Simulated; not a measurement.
System: bcc K. Method: HSE06 (plane waves, PAW).

An unrelaxed, unreconstructed slab of the (110) face, cut from the bulk with its layer spacings kept, has 4 atoms, two equal faces of 20.229 Å² each and an energy of -6154.3377 eV. A bulk cell of 2 atoms with the same orientation and in-plane k mesh has -3077.3092 eV. Energies are extrapolated to zero smearing.

Numerical settings: plane-wave cutoff 500 eV, 6×6×1 k mesh (along the axes of the cell as run), Fermi–Dirac smearing 0.1 eV, scalar-relativistic PAW data made under PBE.

Worked out: γ = (E_slab − N E_bulk per atom)/2A = [-6154.3377 − 4 × (-3077.3092/2)]/(2 × 20.229) = 0.0069 eV/Å². With 16.022 J/m² per eV/Å² this is 0.11 J/m², or 0.14 eV per surface cell and face.

Note: exact exchange on metals is sensitive to the k mesh and can open a false gap; the run warned that the count of filled bands differs between k points; the run warned that its SCF threshold was loose for the stress; the run warned of electron density left in the vacuum; the run warned that its exchange threshold was loose for the stress.
